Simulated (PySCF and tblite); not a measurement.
4 constitutional isomers of C₇H₈:

| isomer | SMILES |
| --- | --- |
| A | [CH:1]1=[CH:2][C@@H:3]2[C@@H:4]3[CH2:5][C@H:6]1[C@H:7]23 |
| B | [CH:1]1=[CH:2][C@H:3]2[CH:4]=[CH:5][C@@H:6]1[CH2:7]2 |
| C | [CH:1]1=[CH:2][C@@H:3]2[CH:4]=[CH:5][C@@H:6]2[CH2:7]1 |
| D | [CH2:1]=[CH:2][CH:3]1[CH:4]=[CH:5][CH:6]=[CH:7]1 |

Computed spectrum of one of them (conformer average at 298.15 K; GFN1-xTB geometries, energies BP86/6-31+G* (IEF-PCM, acetonitrile) (D3(BJ) added where defined), GIAO shieldings B3LYP/pcSseg-1 (IEF-PCM, acetonitrile); references on GFN2-xTB geometries), in ppm: ¹H (against TMS): 6.88 (2H), 6.79 (2H), 5.76 (1H), 5.65 (1H), 5.47 (1H), 3.96 (1H). ¹³C (against TMS): 150.8 (2C), 146.8 (1C), 142.2 (2C), 123.9 (1C), 67.5 (1C). Of the H, only those on carbon are given.

Task: Which isomer is it?

Result: D. It shows 5 carbon signals, which only D gives by symmetry. Assigned: ¹H (against TMS): 6.88 (H5/H6, 2H), 6.79 (H4/H7, 2H), 5.76 (H1a, 1H), 5.65 (H2, 1H), 5.47 (H1b, 1H), 3.96 (H3, 1H). ¹³C (against TMS): 150.8 (C4/C7), 146.8 (C2), 142.2 (C5/C6), 123.9 (C1), 67.5 (C3). For comparison, at another level (GFN2-xTB geometries, energies B3LYP/pcSseg-1 (IEF-PCM, chloroform) (D3(BJ) added where defined), GIAO shieldings B3LYP/pcSseg-1 (IEF-PCM, chloroform)) the isomers give: A: ¹H (against TMS): 6.22 (H1, 1H), 6.19 (H2, 1H), 2.91 (H7, 1H), 2.66 (H6, 1H), 2.59 (H5a, 1H), 2.10 (H3, 1H), 1.79 (H4, 1H), 0.51 (H5b, 1H). ¹³C (against TMS): 144.8 (C1), 134.4 (C2), 48.0 (C7), 46.2 (C6), 33.0 (C3), 32.4 (C5), 19.7 (C4). B: ¹H (against TMS): 7.21 (H1/H2/H4/H5, 4H), 3.53 (H3/H6, 2H), 2.16 (H7, 2H). ¹³C (against TMS): 155.6 (C1/C2/C4/C5), 84.1 (C7), 55.4 (C3/C6). C: ¹H (against TMS): 6.76 (H4, 1H), 6.44 (H5, 1H), 6.10 (H2, 1H), 5.74 (H1, 1H), 3.75 (H3, 1H), 3.27 (H6, 1H), 2.58 (H7a, 1H), 2.32 (H7b, 1H). ¹³C (against TMS): 156.5 (C4), 150.4 (C5), 141.6 (C2), 139.7 (C1), 60.6 (C3), 48.2 (C6), 38.2 (C7). D: ¹H (against TMS): 6.73 (H5/H6, 2H), 6.63 (H4/H7, 2H), 5.58 (H1a, 1H), 5.50 (H2, 1H), 5.33 (H1b, 1H), 3.81 (H3, 1H). ¹³C (against TMS): 149.3 (C4/C7), 145.6 (C2), 141.0 (C5/C6), 122.2 (C1), 65.8 (C3).

Shifts are unscaled: against experiment ¹³C can be off by 15 ppm or more and ¹H by 0.8 ppm.

Timing: the run behind this (15 atoms in its input) took 4.2 min on one thread of Arm Neoverse V2, with a peak memory of 1 GiB. The host was shared with other jobs.
